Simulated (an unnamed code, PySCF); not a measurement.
## One recipe, two programs

Each step was found twice, by two independent programs: unnamed code (Cholesky-factored integrals) and PySCF 2.14 (density fitting with its default auxiliary sets, JK sets also for MP2 and CCSD(T)), each with its own PBE0-D4/def2-TZVP structures. Gas-phase electronic energies, without zero-point energy, by CCSD(T) at an estimated basis limit (MP2 extrapolated from triple and quadruple zeta, plus CCSD(T) − MP2 in triple zeta); def2-TZVPP and QZVPP, frozen cores, on PBE0-D4/def2-TZVP structures. Extrapolation: Hartree–Fock as exp(−7.88 √X), correlation as X^−2.97. Barriers and step energies count from each program's own start structure, in kJ/mol.

| step | barrier, the unnamed code | barrier, PySCF | step energy, the unnamed code | step energy, PySCF |
| --- | --- | --- | --- | --- |
| SiH₄O ([OH][SiH3]) + CH₄ → CH₆OSi ([CH3][SiH2][OH]) + H₂ | 305.3 | 303.7 | 19.2 | 18.7 |
| BH₂F ([BH2][F]) + H₂O → BH₃O ([BH2][OH]) + HF | 93.0 | 92.4 | 7.2 | 7.4 |
| SiH₄S₂ ([SH][SiH2][SH]) → SiH₂S ([SiH2][S]) + H₂S (still joined by a long Si–S bond) | 160.6 | 159.6 | 134.8 | 134.2 |
| CH₆AlN ([CH3][AlH][NH2]) → CH₃Al ([CH3][Al]) + NH₃ (still joined by a long Al–N bond) | 302.2 | 300.6 | 153.9 | 152.6 |
| C₂H₄OS ([CH3][C]([O])[SH]) → C₂H₄OS (C=C(O)S) | 293.5 | 292.1 | 79.9 | 78.8 |

(1) Where do the two programs differ most in the barrier, and how do such differences compare with 1 kcal/mol (0.043 eV)?

T1 diagnostic: at most 0.018. The restricted Hartree–Fock reference is unstable towards an unrestricted one at one or more of these structures.

Results:

(1) For SiH₄O ([OH][SiH3]) + CH₄ → CH₆OSi ([CH3][SiH2][OH]) + H₂, by 1.7 kJ/mol. All differences lie under 1 kcal/mol.

Labels in which every atom is bracketed show which atoms are joined, not bond orders.

Wall time of the runs with 7 to 11 atoms in the input, where recorded: CCSD(T)/def2-TZVPP in the unnamed code (15 runs), 7 s to 1.8 min each on 2 to 4 threads. They ran on various AMD EPYC, Arm Neoverse and Intel Xeon processors. The hosts were shared, so the times are rough. The unnamed code was a development build.
